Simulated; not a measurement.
System: B4C (R-3m, No. 166; cell taken from a computed entry), an idealised ordered model with B₁₂ icosahedra and C–C–C chains. Real boron carbide is disordered, with mostly C–B–C chains and carbon in the icosahedra, an arrangement lower in energy, so its elastic constants differ. Method: PBEsol (plane waves, PAW).

Run with plane-wave cutoff 520 eV, 8×8×8 k mesh, scalar-relativistic PAW data made under PBE.

Computed at the level's own relaxed cell.

Hill averages of the elastic tensor: K = 233.4 GPa, G = 172.2 GPa. Volume 7.322 Å³/atom, mean atomic mass 11.051 u.

Problem. Work out the density, the sound velocities of a polycrystal and the elastic Debye temperature at this level.

Solution. ρ = 1.66054 × 11.051/7.322 = 2.506 g/cm³. v_l = √[(K + 4G/3)/ρ] = 13.593 km/s and v_t = √(G/ρ) = 8.289 km/s. The mean follows from 3/v_m³ = 1/v_l³ + 2/v_t³: v_m = 9.155 km/s. Θ_D = (ħ/k_B) v_m (6π²/V)^(1/3) = 76.38 K Å s/km × 9.155 × 2.0073 Å⁻¹ = 1404 K, counting all atoms of the cell.

Note: the relaxation could not lower the start's symmetry, so the cell can be a saddle point above a distorted one.

The program is a first-principles code.
